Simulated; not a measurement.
We consider chalcopyrite AgGaSe2, described by PBEsol (plane waves, PAW).

Numerical settings: plane-wave cutoff 520 eV, 8×8×8 k mesh, Fermi–Dirac smearing 0.01 eV, no spin polarisation, scalar-relativistic PAW data made under PBE.

A third-order Birch–Murnaghan fit to the energies gives V0 = 24.290 Å³/atom, B0 = 60.3 GPa, B′ = 4.8.

```
V (Å³/atom)  P (GPa)
-----------  -------
23.319         2.713
23.805             ?
24.291        -0.003
24.777             ?
25.263             ?
```

Task: Estimate the withheld pressures from this fit; the answers are the runs' own values.

Result: 
- 23.805, P (GPa): 1.280
- 24.777, P (GPa): -1.142
- 25.263, P (GPa): -2.155

The formula P = (3/2) B0 (x^(7/3) − x^(5/3)) [1 + (3/4)(B′ − 4)(x^(2/3) − 1)] with x = V0/V meets the computed pressures within 0.01 GPa when these rounded values are put in.

Shape and atoms are relaxed at each volume.

Static lattice: no zero-point or thermal effects.

Cost on a shared machine: very roughly 40 core-minutes.
